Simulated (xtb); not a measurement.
C2H5O (SMILES CC[O-]), charge -1, singlet, geometry from GFN2-xTB. Base run: GFN2-xTB (xtb).

Here is a job for xtb.
```
$ xtb mol.xyz --gfn 2 --chrg -1 --uhf 0 --json

# file mol.xyz
8

C      1.14079889    -0.41047783    -0.00910137
C     -0.15104036     0.49608328    -0.00011144
O     -1.28599144    -0.12785782     0.01201976
H      0.01912236     1.20779716     0.90182864
H      0.00273178     1.20239996    -0.90920924
H      2.05088849     0.19671438    -0.01914757
H      1.14631297    -1.04620846     0.87611273
H      1.13032475    -1.05147317    -0.89046572
```

The base run was repeated with changes; each row names its change, and settings that it needs were set with it.

| change | ΔE vs base (kcal/mol) | SCF cycles |
|---|---|---|
| base | 0.000 | 10 |
| charge = -1; multiplicity = 3 | 273.9 | 14 |
| charge = 0; multiplicity = 4 | 452.9 | 12 |
| charge = 0; multiplicity = 2 | 156.6 | 11 |
| charge = 1; multiplicity = 1 | 491.5 | 12 |
| charge = -2; multiplicity = 2 | 268.5 | 15 |
| charge = -1; multiplicity = 5 | 582.4 | 12 |

All states are at the same geometry, so the differences are vertical. In GFN-xTB differences between charges lack an empirical shift and aren't ionisation energies, and spin states lack spin polarisation.
